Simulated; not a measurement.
C4H8O can be A, `CCCC=O`, or B, `C/C=C\OC`.

Gas-phase electronic energies from the program, PBE0-D4/def2-TZVP geometries. CBS: MP2 limit from def2 TZ/QZ plus the TZ coupled-cluster correction, frozen cores. Functionals use def2-TZVPP. B3LYP here is the variant with VWN-RPA as its local correlation; programs differ in this. One conformer a species, not always the lowest.

A:

```xyz
13

C    -1.689   -0.597    0.140
C    -0.455    0.226    0.465
C     0.712   -0.096   -0.446
C     1.961    0.684   -0.171
O     2.080    1.509    0.693
H    -2.517   -0.349    0.808
H    -1.491   -1.668    0.241
H    -2.026   -0.420   -0.885
H    -0.680    1.293    0.392
H    -0.151    0.061    1.503
H     0.982   -1.160   -0.395
H     0.457    0.071   -1.502
H     2.816    0.446   -0.842
```

B:

```xyz
13

C     1.003    1.836    0.371
C     1.306    0.432   -0.024
C     0.411   -0.545   -0.124
O    -0.904   -0.369    0.153
C    -1.735   -1.442   -0.218
H     1.518    2.106    1.299
H    -0.066    1.981    0.524
H     1.340    2.543   -0.394
H     2.334    0.166   -0.244
H     0.697   -1.553   -0.419
H    -2.742   -1.196    0.116
H    -1.418   -2.375    0.263
H    -1.743   -1.585   -1.304
```

(1) Which is lower in electronic energy at CCSD(T)/CBS, and by how much? (An estimate is asked.)

(2) Give E(B) − E(A) in kJ/mol with B2PLYP, ωB97M-V, r2SCAN-D4, CCSD/def2-TZVPP, PBE0-D4, MP2/def2-TZVPP, B3LYP-D4. (Estimate.)

(3) Does the order hold for the free energy at 298.15 K (harmonic terms from PBE0-D4)? (Estimate.)

Largest T1 diagnostic: 0.012.

## Answers

(1) Computed: A, by 80.6 kJ/mol.

(2) The program gave: B2PLYP 78.8, ωB97M-V 81.0, r2SCAN-D4 77.5, CCSD/def2-TZVPP 83.6, PBE0-D4 78.7, MP2/def2-TZVPP 86.5, B3LYP-D4 73.6. None reverses the order clearly.

(3) Computed: Yes: G(B) − G(A) = +77.3 kJ/mol, for one conformer each. Modes under 60 cm⁻¹, often nearly free rotors, make the harmonic entropy too high.

At CCSD(T), def2-SVP lies +14.1 kJ/mol from the extrapolated value and def2-TZVPP +2.1 kJ/mol. From BLYP to BHLYP (50 % exact exchange), in def2-TZVPP and without D4, E(B) − E(A) moves by +5.5 kJ/mol.

Wall times of runs on species here (13 atoms): PBE0-D4/def2-TZVPP single point (2 runs), 0.9 to 2.5 s each; r2SCAN-D4/def2-TZVPP single point (2 runs), 1.4 to 4.4 s each; CCSD(T)/def2-SVP single point (2 runs), 1.9 to 6.5 s each; wB97M-V/def2-TZVPP single point (2 runs), 3.1 to 10 s each; PBE0-D4/def2-TZVP relaxation (2 runs), 8 to 16 s each; CCSD(T)/def2-TZVPP single point (2 runs), 50 s to 3.3 min each. They ran on 4 threads of AMD EPYC 9R45 or Arm Neoverse V2. The hosts were shared with other jobs. The program was a development build.
